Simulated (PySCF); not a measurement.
**Orbital energies and ionisation energy**

Compound: N-methylpyrrole, C₅H₇N.
Geometry (PBE0-D3(BJ)/def2-SVP, Å), atoms numbered from 1 in this order:
```xyz
13
C5H7N angstrom
C      1.8537    0.0041    0.2165
N      0.4205    0.0034    0.0889
C     -0.3697   -1.1127    0.0386
C     -1.6731   -0.7139   -0.1724
C     -1.6662    0.7038   -0.2604
C     -0.3587    1.1125   -0.0995
H      2.1839    0.9285    0.7100
H      2.3543   -0.0676   -0.7634
H      2.1741   -0.8455    0.8352
H      0.0601   -2.1050    0.1619
H     -2.5372   -1.3718   -0.2436
H     -2.5238    1.3562   -0.4131
H      0.0810    2.1081   -0.0996
```

Level: PBE0/def2-SVPD (PySCF). Frontier orbitals with their largest atomic shares (Löwdin; up to four atoms above 4 %):

| orbital | ε (eV) | main atoms |
| --- | --- | --- |
| HOMO−3 | -10.51 | C5 18 %, C4 18 %, C3 11 %, C1 11 % |
| HOMO−2 | -10.45 | C4 28 %, C5 28 %, C6 11 %, C3 10 % |
| HOMO−1 | -6.73 | N2 27 %, C4 24 %, C5 24 %, C6 5 % |
| HOMO | -6.07 | ? |
| LUMO | 0.73 | C1 34 %, H8 12 %, H7 10 %, H9 10 % |
| LUMO+1 | 0.83 | C3 18 %, C6 18 %, N2 17 %, C4 10 % |
| LUMO+2 | 1.62 | C5 15 %, C4 15 %, H12 12 %, H11 12 % |

Question: What vertical ionisation energy does ΔSCF give, and how far is −ε(HOMO) from it?

Answer: ΔSCF: 8.08 eV (779 kJ/mol; threshold wavelength 154 nm); ⟨S²⟩ of the doublet left behind is 0.765, against 0.75 for a pure doublet. −ε(HOMO) is 6.07 eV, 2.01 eV below it. For the exact functional −ε(HOMO) would equal the first vertical ionisation energy; PBE0 (global hybrid, 25 % exact exchange) falls short of its own ΔSCF value by 25 %. Holes in the HOMO−1 and HOMO−2 were tried too where these lie within 1.2 eV of the HOMO; the lowest converged state counts.

Question: On which atoms does the HOMO lie?

Answer: C3 (aromatic CH next to a ring nitrogen) 27 %, C6 (aromatic CH next to a ring nitrogen) 27 %, C5 (aromatic CH carbon) 14 %, C4 (aromatic CH carbon) 14 %, so no atom holds as much as 40 %. The HOMO−1 lies 0.66 eV lower.

Question: Shift the occupied levels rigidly so that −ε(HOMO) equals the ΔSCF value. What binding energies result?

Answer: The shift is +2.01 eV: HOMO 8.08, HOMO−1 8.74, HOMO−2 12.46, HOMO−3 12.52 eV. A rigid shift is only a rough guide to the deeper ionisations.

Question: What total energies stand behind the ΔSCF value?

Answer: E(N) = -249.01949 Eh and E(N − 1) = -248.72270 Eh at the same geometry, 0.29679 Eh apart.

Question: How many of the 10 lowest singlet excitations (vertical TDDFT, same level) lie below the ionisation energy?

Answer: All 10; they run from 5.74 to 7.44 eV.

Question: With α = 65.4 au, estimate the like-pair dispersion coefficient by London's formula C6 = (3/4)α²I.

Answer: I = 0.2968 Eh, so C6 ≈ 953 au, a rough estimate.

Isolated species at its PBE0-D3(BJ)/def2-SVP geometry, gas phase.

These values come from a run that also computed excited states and ΔSCF ions. The run took 61 s wall on x86-64 server, one thread, on a shared host.
